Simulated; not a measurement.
The input, for the program:

```yaml
crystal:
  periodic: [false, false, false]
  atoms:
    - {symbol: C, position_ang: [-0.004921, 0.010138, -0.010229]}
    - {symbol: H, position_ang: [0.359729, 0.760130, 0.737751]}
    - {symbol: H, position_ang: [-0.379120, -0.734906, 0.737979]}
    - {symbol: H, position_ang: [-0.288817, 0.595001, -0.600333]}
    - {symbol: H, position_ang: [0.366849, -0.741034, -0.753505]}
basis:
  gaussian: {orbitals: def2-SVP}
total_charge: 1
magnetization: {spin_polarized: false, initial_magnetization: 1}
correlation: {method: sc_nevpt2, electrons: all, active_space: {window: {electrons: 3, orbitals: 3}}}
```

```sh
$ dft run in.yaml --threads 1 --pin off --events-out ev --progress --plain --max-ram 2393MiB
```

(1) Roughly how long does this take on 1 thread of Arm Neoverse V1, shared host, and how much host memory?

```
353 factors; integrals over basis functions are off by at most 1.3e-3 eV
mean field evaluation 1: about -1078.2055 eV, gradient 2.3e1 eV
mean field evaluation 2: about -1078.2056 eV, gradient 2.3e1 eV
mean field evaluation 4: about -1079.5223 eV, gradient 9.7e-1 eV
mean field evaluation 8: about -1079.5255 eV, gradient 1.2e-6 eV
mean field -1079.52553524 eV, -39.6718316915 hartree, gradient 7.0e-7 eV, S^2 0.750000; 0 other end points of the search recorded, 0 dependent functions left out
reference -1079.52553524 eV, -39.6718316915 hartree; 5, 4 occupied and 29, 30 virtual orbitals, 353 factors
state -1079.91080806 eV, -39.6859902062 hartree
state -1079.91080806 eV, -39.6859902062 hartree; corrected -1083.34246699 eV, -39.8121013460 hartree
Total energy: -1083.34246699 eV, -39.8121013460 hartree
```

Natural occupations: 1.9840 0.9999 0.0161.

Results:

(1) 0.45 s wall and 0.07 GiB.
